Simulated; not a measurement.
AlCl, closed-shell singlet (the spin of the measured ground state), most abundant isotopes (26.9815 and 34.9689 u). Constants from fifth-degree fits in 1/R to seven points on the lowest solution found; no spin–orbit coupling, no relativity up to Kr; ω_e x_e and α_e move by some per cent with the fit.

Correlated levels freeze the cores.

Programs: an electronic-structure code (Gaussian orbitals).

Total energies (hartree; each atom in its lowest state at that level) and vibrational constants (cm⁻¹):

```json
[
 {"level": "PBE/def2-TZVPP", "E(AlCl) at r_e": "-702.379201", "E(Al)": "-242.227635", "E(Cl)": "-459.958430", "ω_e": "459", "ω_e x_e": "2.0"},
 {"level": "B3LYP/def2-TZVPP", "E(AlCl) at r_e": "-702.741808", "E(Al)": "-242.387606", "E(Cl)": "-460.167005", "ω_e": "460", "ω_e x_e": "2.0"},
 {"level": "wB97M-V/def2-TZVPP", "E(AlCl) at r_e": "-702.671478", "E(Al)": "-242.347410", "E(Cl)": "-460.125172", "ω_e": "467", "ω_e x_e": "1.9"},
 {"level": "CCSD(T)/def2-QZVPP", "E(AlCl) at r_e": "-701.821236", "E(Al)": "-241.934219", "E(Cl)": "-459.695345", "ω_e": "483", "ω_e x_e": "2.1"}
]
```

Work out D_e and D₀ in eV.


D_e = E(Al) + E(Cl) − E(molecule), times 27.2114 eV; D₀ = D_e − (ω_e/2 − ω_e x_e/4)/8065.54.
- PBE/def2-TZVPP: D_e = 5.255, zero point 0.028, D₀ = 5.227 eV
- B3LYP/def2-TZVPP: D_e = 5.094, zero point 0.028, D₀ = 5.065 eV
- wB97M-V/def2-TZVPP: D_e = 5.412, zero point 0.029, D₀ = 5.383 eV
- CCSD(T)/def2-QZVPP: D_e = 5.216, zero point 0.030, D₀ = 5.186 eV
No counterpoise correction is made.

The program is a first-principles code.
